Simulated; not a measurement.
Pulling on the C1–F2 bond in CH3F (SMILES CF) (multiplicity 1 held, fragments rigid). Energies count from the point at 1.389 Å.
Geometry at that point (charge 0, multiplicity 1):
```xyz
5

C     -0.6265     0.0911     0.0607
F      0.7421    -0.1079    -0.0719
H     -0.9057    -0.0669     1.1034
H     -0.8646     1.1120    -0.2408
H     -1.1493    -0.6208    -0.5795
```

U- levels take the lowest unrestricted solution at each point, which mixes spins at long bonds. Active spaces are followed from a long bond inwards. Levels need not reach the same state.

Cores are frozen in the correlated methods.

Run with an electronic-structure code (Gaussian basis) for Hartree–Fock, density functionals and correlated methods. Each number belongs to the level named beside it.

**Question.** What is the computed energy at R = 4.446 Å (U-B3LYP/cc-pVTZ)?

**Answer.** 117.3 kcal/mol

**Question.** Give the energy at R = 4.446 Å at the level FIC-MRCISD+Q on CASSCF(6,4)/cc-pVTZ.

**Answer.** 115.6 kcal/mol

Doubts at one or more of the structures used: a spin-contaminated determinant (U-B3LYP/cc-pVTZ); active orbitals that take no part (FIC-MRCISD+Q on CASSCF(6,4)/cc-pVTZ).

The program is a code for electronic structure.
